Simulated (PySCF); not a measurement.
The vertical singlet excitations below were computed for one of the candidates. Method: TDDFT PBE0/def2-SVPD, vertical, gas phase, core orbitals frozen in the response in PySCF. Geometries: GFN2-xTB, one conformer each.

```tsv
state	ν̃ (cm⁻¹)	f	main configurations (H = HOMO, L = LUMO)
S1	50570	0.026	H→L (83%), H→L+2 (14%)
S2	51890	0.0010	H→L+2 (71%), H→L (11%), H→L+4 (10%)
S3	56770	0.0080	H→L+3 (79%), H→L+4 (17%)
S4	56920	0.275	H→L+1 (94%)
S5	58570	0.0041	H→L+4 (68%), H→L+2 (14%), H→L+3 (11%)
S6	62170	0.018	H→L+5 (98%)
```

Triplets computed (Tamm–Dancoff): 4.32, 6.08 eV.

Question: Which structure fits? All have the formula C4H7FO.
A. `CCO/C=C/F`
B. `C(CC(=O)C)F`
C. `CC[C@@H](F)C=O`
D. `C=CCOCF`
E. `CC(C)(F)C=O`

Answer: A. Its S1 lies at 6.27 eV; the nearest of the others has S1 at 7.14 eV. S1 is HOMO→LUMO (83%), HOMO→LUMO+2 (14%). Löwdin shares by element: HOMO carbon 53% or more, oxygen 25%, fluorine 14%; LUMO carbon 39% or more, hydrogen 21% or more (atoms not listed hold the other 39%). At the same level the other candidates give, for their lowest levels:
- `CC(C)(F)C=O`: 4.20 eV (f 0.000); 7.26 eV (f 0.033); 7.42 eV (f 0.006); 7.84 eV (f 0.009); 8.05 eV (f 0.039); T1 3.57 eV; HOMO -7.79, LUMO -1.25 eV
- `CC[C@@H](F)C=O`: 4.20 eV (f 0.000); 7.23 eV (f 0.054); 7.68 eV (f 0.007); 7.77 eV (f 0.000); 7.82 eV (f 0.016); T1 3.56 eV; HOMO -7.86, LUMO -1.31 eV
- `CC(=O)CCF`: 4.43 eV (f 0.000); 6.99 eV (f 0.026); 7.65 eV (f 0.016); 7.86 eV (f 0.014); 7.96 eV (f 0.002); T1 3.83 eV; HOMO -7.42, LUMO -0.69 eV
- `C=CCOCF`: 7.14 eV (f 0.113); 7.54 eV (f 0.021); 7.80 eV (f 0.278); 7.95 eV (f 0.020); 8.02 eV (f 0.025); T1 4.44 eV; HOMO -7.84, LUMO -0.03 eV

Shape of the structure used: `[CH3:1][CH2:2][O:3]/[CH:4]=[CH:5]/[F:6]`: C1–C2–O3–C4 180°, C2–O3–C4–C5 0°.

Run times: 5 timed runs behind this (TDDFT PBE0/def2-SVPD; inputs of 13 atoms) took 14 to 40 s of wall time each (median 26 s), on one thread of various Arm Neoverse and Intel Xeon processors (where recorded). Some hosts were shared with other jobs, which can slow a run.
